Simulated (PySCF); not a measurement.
Metal–ligand bonds in Cd(F)1–Y. Gas-phase values, no solvent. One relaxed conformer stands for each flexible species; it need not be the lowest. Multiplicities are imposed; where one is given, others were not computed. Strings in code marks are SMILES.

Quantity: electronic energy of homolysis of the metal–ligand bond (relaxed doublet parts, no counterpoise, zero-point or spin–orbit term), in kJ/mol.

Level 1: PBE-D3(BJ)/def2-TZVP // BP86-D3(BJ)/def2-SVP (PySCF)
Level 2: TPSSh-D3(BJ)/def2-TZVP // BP86-D3(BJ)/def2-SVP (PySCF)

```tsv
species	level 1	level 2
OH: [Cd(F)(OH)]	[?]	321.5
F: [Cd(F)2]	436.0	416.3
CH3: [Cd(F)(CH3)]	281.9	266.9
Br: [Cd(F)(Br)]	342.4	345.4
Cl: [Cd(F)(Cl)]	373.5	372.4
N(CH3)2: [Cd(F)(N(CH3)2)]	210.1	202.5
NH2: [Cd(F)(NH2)]	[?]	[?]
```

Question: What belongs in the gaps?

Answer: 
- OH: [Cd(F)(OH)], level 1: 340.4
- NH2: [Cd(F)(NH2)], level 1: 290.5
- NH2: [Cd(F)(NH2)], level 2: 273.4
